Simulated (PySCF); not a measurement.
Isomers of C4H6. Gas-phase values, no solvent. One relaxed conformer stands for each flexible species; it need not be the lowest. Strings in code marks are SMILES.

The S1–T1 gap (TDA) from two functionals at the same geometries (B3LYP-D3(BJ)/def2-TZVP), both in PySCF: PBE-D3(BJ)/def2-TZVP and TPSSh-D3(BJ)/def2-TZVP. Excitations are Tamm–Dancoff values on a coarser integration grid. The basis has no diffuse functions, so Rydberg states are missing or too high.

```json
[
 {"species": "`CC1C=C1`", "PBE-D3(BJ)/def2-TZVP (eV)": "1.68", "TPSSh-D3(BJ)/def2-TZVP (eV)": "2.03"},
 {"species": "`C1=CCC1`", "PBE-D3(BJ)/def2-TZVP (eV)": "2.56", "TPSSh-D3(BJ)/def2-TZVP (eV)": "3.11"},
 {"species": "`C=CC=C` (C–C–C–C torsion 180°)", "PBE-D3(BJ)/def2-TZVP (eV)": "3.01", "TPSSh-D3(BJ)/def2-TZVP (eV)": "3.17"},
 {"species": "`C#CCC`", "PBE-D3(BJ)/def2-TZVP (eV)": "1.07", "TPSSh-D3(BJ)/def2-TZVP (eV)": "1.40"},
 {"species": "`C=C=CC`", "PBE-D3(BJ)/def2-TZVP (eV)": "0.87", "TPSSh-D3(BJ)/def2-TZVP (eV)": "1.17"},
 {"species": "`C1(CC1)=C`", "PBE-D3(BJ)/def2-TZVP (eV)": "1.88", "TPSSh-D3(BJ)/def2-TZVP (eV)": "2.24"}
]
```

Over these rows, drawn at random from the members with no instability flagged (it was tested for open shells, ions and some series alone), PBE minus TPSSh-D3(BJ): mean -0.34 eV, from -0.55 eV to -0.16 eV.
